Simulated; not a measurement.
We consider skutterudite CoSb₃, described by PBE-D3(BJ) (plane waves, PAW).

Input:

Input:
```yaml
crystal:
  lattice:
    - [-4.5013498988, 4.5013498988, 4.5013498988]
    - [4.5013498988, -4.5013498988, 4.5013498988]
    - [4.5013498988, 4.5013498988, -4.5013498988]
  atoms:
    - { symbol: Co, position: [0.0, 0.0, 0.5] }
    - { symbol: Co, position: [0.5, 0.5, 0.5] }
    - { symbol: Co, position: [0.5, 0.0, 0.0] }
    - { symbol: Co, position: [0.0, 0.5, 0.0] }
    - { symbol: Sb, position: [0.8409082336, 0.6664572532, 0.5073654868] }
    - { symbol: Sb, position: [0.5073654868, 0.8409082336, 0.6664572532] }
    - { symbol: Sb, position: [0.1744509805, 0.8409082336, 0.3335427468] }
    - { symbol: Sb, position: [0.4926345132, 0.1590917664, 0.3335427468] }
    - { symbol: Sb, position: [0.8255490195, 0.1590917664, 0.6664572532] }
    - { symbol: Sb, position: [0.6664572532, 0.5073654868, 0.8409082336] }
    - { symbol: Sb, position: [0.6664572532, 0.8255490195, 0.1590917664] }
    - { symbol: Sb, position: [0.1590917664, 0.6664572532, 0.8255490195] }
    - { symbol: Sb, position: [0.3335427468, 0.4926345132, 0.1590917664] }
    - { symbol: Sb, position: [0.3335427468, 0.1744509805, 0.8409082336] }
    - { symbol: Sb, position: [0.1590917664, 0.3335427468, 0.4926345132] }
    - { symbol: Sb, position: [0.8409082336, 0.3335427468, 0.1744509805] }
basis:
  ecutwfc: 520
  ecutrho_ratio: 4
  xc_grid: 2
kpoints:
  mp_grid: { grid: [6, 6, 6] }
  band_path:
    path:
      - [0.0, 0.0, 0.0]
      - [0.083333, -0.083333, 0.083333]
      - [0.166667, -0.166667, 0.166667]
      - [0.25, -0.25, 0.25]
      - [0.333333, -0.333333, 0.333333]
      - [0.416667, -0.416667, 0.416667]
      - [0.5, -0.5, 0.5]
      - [0.375, -0.375, 0.5]
      - [0.25, -0.25, 0.5]
      - [0.125, -0.125, 0.5]
      - [0.0, 0.0, 0.5]
      - [0.0, 0.0, 0.375]
      - [0.0, 0.0, 0.25]
      - [0.0, 0.0, 0.125]
      - [0.05, 0.05, 0.05]
      - [0.1, 0.1, 0.1]
      - [0.15, 0.15, 0.15]
      - [0.2, 0.2, 0.2]
      - [0.25, 0.25, 0.25]
      - [0.3, 0.1, 0.3]
      - [0.35, -0.05, 0.35]
      - [0.4, -0.2, 0.4]
      - [0.45, -0.35, 0.45]
      - [0.125, 0.125, 0.375]
    npoints: 1
hamiltonian:
  xc: pbe
  dispersion: d3bj
  pseudopotentials: { kind: paw }
scf:
  occupations: { method: fermi_dirac, width: 0.01 }
  convergence: { dr2_threshold: 0.0000000016 }
output:
  forces: true
  stress: true
  eigenvalues: true
  write_bands: true
```

Excerpt of the program's output:

```
Crystal: 16 atoms, lattice volume = 364.828 Å³
Basis set: ecut = 520 eV, 9909 PW (Γ), exchange–correlation on 120×120×120 points (8 copies of the dense FFT grid, shifted against one another)
Bands: 149, of which v1, the nominal top of the filled ones, is band 124 counted from 1 (123 counted from 0)
Symmetry: 24 space group operations
Space group: Im-3 (ITA 204), of the structure as read, at distance tolerance 7.1e-5 Å
k-points: 18 of 216
Functional: x = pbe(κ = 0.804, μ = 0.2195149727645171), c = pbe(β = 0.06672455060314922)
SCF iter   1: F=—  HF=-98329.093348 eV  |F-HF|=—  |Δ(HF+E_count)|=         —  Δρ=2.76e-3  dr2=2.21e-2
SCF iter   2: F=—  HF=-98329.106321 eV  |F-HF|=—  |Δ(HF+E_count)|=   1.30e-2  Δρ=7.57e-3  dr2=1.73e-1
  ...
SCF iter   9: F=—  HF=-98329.097341 eV  |F-HF|=—  |Δ(HF+E_count)|=   1.41e-8  Δρ=2.46e-6  dr2=1.84e-8
SCF iter  10: F=-98329.097341 eV  HF=-98329.097341 eV  |F-HF|=1.02e-10  |Δ(HF+E_count)|=   2.82e-9  Δρ=1.99e-7  dr2=8.94e-11
SCF 1 converged in 10 iterations: F = -98329.097341 eV  dr2 = 8.94e-11
SCF converged after 10 iterations
Free energy (F): -98329.097341 eV
Internal energy: -98329.097341 eV  (E = F + TS)
E sigma→0 (E₀):  -98329.097341 eV
Fermi energy:    12.381307 eV
--- Forces (eV/Å), atoms counted from 1 ---
  atom   1  Co     0.00000000    -0.00000000     0.00000000
  atom   2  Co     0.00000000    -0.00000000    -0.00000000
  atom   3  Co     0.00000000    -0.00000000    -0.00000000
  atom   4  Co     0.00000000    -0.00000000     0.00000000
  atom   5  Sb     0.00004231    -0.00016979     0.00000000
  atom   6  Sb     0.00000000     0.00004231    -0.00016979
  atom   7  Sb    -0.00000000    -0.00004231    -0.00016979
  atom   8  Sb    -0.00000000    -0.00004231     0.00016979
  atom   9  Sb     0.00000000     0.00004231     0.00016979
  atom  10  Sb    -0.00016979     0.00000000     0.00004231
  atom  11  Sb     0.00016979    -0.00000000     0.00004231
  atom  12  Sb     0.00004231     0.00016979     0.00000000
  atom  13  Sb     0.00016979    -0.00000000    -0.00004231
  atom  14  Sb    -0.00016979     0.00000000    -0.00004231
  atom  15  Sb    -0.00004231     0.00016979     0.00000000
  atom  16  Sb    -0.00004231    -0.00016979     0.00000000
--- Stress (GPa, compression-positive) ---
       -0.001682      -0.000000      -0.000000
       -0.000000      -0.001682      -0.000000
       -0.000000      -0.000000      -0.001682
  P = ⅓ Tr σ = -0.0017 GPa (-0.017 kbar)
```

Cost on a shared machine: very roughly 2.9 core-minutes.
